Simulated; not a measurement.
Reactions of C2H4OS, SMILES `C=C(O)S`.

Gas-phase electronic energies from the program, PBE0-D4/def2-TZVP geometries. CBS: MP2 limit from def2 TZ/QZ plus the TZ coupled-cluster correction, frozen cores. This one scheme is used for every species, atoms too. DFT in def2-TZVPP. Open shells (•) are unrestricted, without spin–orbit coupling. Spin–orbit coupling would lower the free atoms: a little for C, O, S. One conformer a species, not always the lowest.

```
                                 reaction  HF/CBS(def2) (eV)  MP2/CBS(def2) (eV)  PBE0-D4 (eV)
                     `C=C(O)S` → `SC1CO1`               0.79                0.73          0.67
                      `C=C(O)S` → `CSC=O`              -0.63               -0.61         -0.64
                    `C=C(O)S` → `CC(O)=S`              -0.76               -0.79         -0.78
                      `C=C(O)S` → `OCC=S`               0.14                0.09          0.11
    `C=C(O)S` + `OCF` → `C=C(O)OCF` + H₂S              -0.09                0.18          0.09
        `C=C(O)S` + H–F → `C=C(F)S` + H₂O               0.11                0.28          0.22
`C=C(O)S` + acetylene → `C#CC(=C)O` + H₂S              -0.37               -0.31         -0.36
        `C=C(O)S` → 2 C• + 4 H• + O• + S•              21.84               32.24         31.75
            `C=C(O)S` + H₂ → `C=CS` + H₂O              -0.97               -0.84         -0.74
```

Task: Give the CCSD(T)/CBS values in the same order. (An estimate is asked.)

Result: the program gave: 0.77, -0.58, -0.74, 0.09, 0.12, 0.23, -0.30, 31.53, -0.85 eV.

Largest T1 diagnostic: 0.017, for `CC(O)=S`.

Wall times of runs on species here (2 to 11 atoms): PBE0-D4/def2-TZVPP single point (15 runs), 0.05 to 2.9 s each; PBE0-D4/def2-TZVP relaxation (15 runs), 0.15 to 33 s each; CCSD(T)/def2-TZVPP single point (15 runs), 0.1 s to 2.4 min each; PBE0-D4/def2-TZVP vibrational analysis (14 runs), 0.15 s to 1.7 min each. They ran on 2 to 4 threads of various Arm Neoverse and Intel Xeon processors (where recorded). Some hosts were shared with other jobs. The program was a development build.
